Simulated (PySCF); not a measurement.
Work out the structure from these simulated measurements.

Formula: C4H9NO.

* Dipole: 3.75 D [B97-2/pcSseg-2]
* 1H NMR: chemical shifts (computed TMS as zero) by class: 5.19 (1 H), 3.23 (2 H), 1.76 (3 H), 1.03 (3 H) ppm [GIAO B97-2/pcSseg-2]
* Rotational structure: rotational constants A, B, C: 7.268, 2.201, 1.961 GHz [PBE0-D3(BJ)/def2-TZVP]
* 13C NMR: chemical shifts (computed TMS as zero) by class: 173.0 (1 C), 38.8 (1 C), 24.2 (1 C), 17.6 (1 C) ppm [GIAO B97-2/pcSseg-2]
* NMR, other nuclei: isotropic shieldings of nuclei other than C and H, by class: 126 (1 N), -69 (1 O) ppm [GIAO B97-2/pcSseg-2]

The electronic properties come from PySCF, for the isolated species, density fitting. Levels stand in brackets. One conformer (not necessarily the lowest) at the PBE0-D3(BJ)/def2-TZVP geometry, without solvent, vibrations or thermal averaging. Each NMR value is the plain mean over a class of atoms that symmetry, rotation or inversion makes alike.

Q: What is the compound? Reason from the data.

A: Numbering: `[CH3:1][CH2:2][NH:3][C:4]([CH3:5])=[O:6]`. Its formula, C4H9NO, gives 1 degree of unsaturation: 0 rings and 1 π bond in the structure found. 4 carbons fall into 4 classes; from least to most shielded: amide carbonyl carbon [C4] (173.0 ppm), sp3 carbon bound to nitrogen [C2] (38.8 ppm), methyl carbon next to a carbonyl [C5] (24.2 ppm), methyl carbon [C1] (17.6 ppm). Hydrogen classes from least to most shielded: 1 H on an amide nitrogen, N3 (5.19 ppm), 2 H on an sp3 carbon bound to nitrogen, C2 (3.23 ppm, a mean of values up to 1.5 ppm apart in this geometry), 3 H on a methyl carbon next to a carbonyl, C5 (1.76 ppm, a mean of values up to 0.6 ppm apart in this geometry), 3 H on a methyl carbon, C1 (1.03 ppm, a mean of values up to 0.9 ppm apart in this geometry). The other shieldings belong to: 126 ppm, amide nitrogen [N3]; -69 ppm, amide oxygen [O6]. The optimised geometry has point group C1 and is an asymmetric top. Structure: `C(NC(=O)C)C` (N-ethylacetamide). Computed isomers that give other values at the same levels: `CCN(C)C=O` (13C chemical shifts (computed TMS as zero) by class: 165.1 (1 C), 47.8 (1 C), 28.1 (1 C), 15.8 (1 C) ppm); `CC(C)C(N)=O` (13C chemical shifts (computed TMS as zero) by class: 181.9 (1 C), 40.5 (1 C), 22.5 (2 C) ppm); `CC(=O)N(C)C` (13C chemical shifts (computed TMS as zero) by class: 172.7 (1 C), 38.8 (1 C), 33.9 (1 C), 23.6 (1 C) ppm). The assignments are read from this structure; whether some other isomer fits the data as well wasn't checked.

The values belong to the conformer `[CH3:1][CH2:2][NH:3][C:4]([CH3:5])=[O:6]`: C1–C2–N3–C4 -82°, C2–N3–C4–C5 175°.

Wall-clock times with 15 atoms in the input: B97-2/pcSseg-2 NMR shielding (4 runs), 29 to 49 s each; PBE0-D3(BJ)/def2-TZVP geometry optimisation, 6.1 min. They ran on one thread of various AMD EPYC and Arm Neoverse processors. This isn't a like-for-like benchmark. The hosts were shared, so the times are rough.
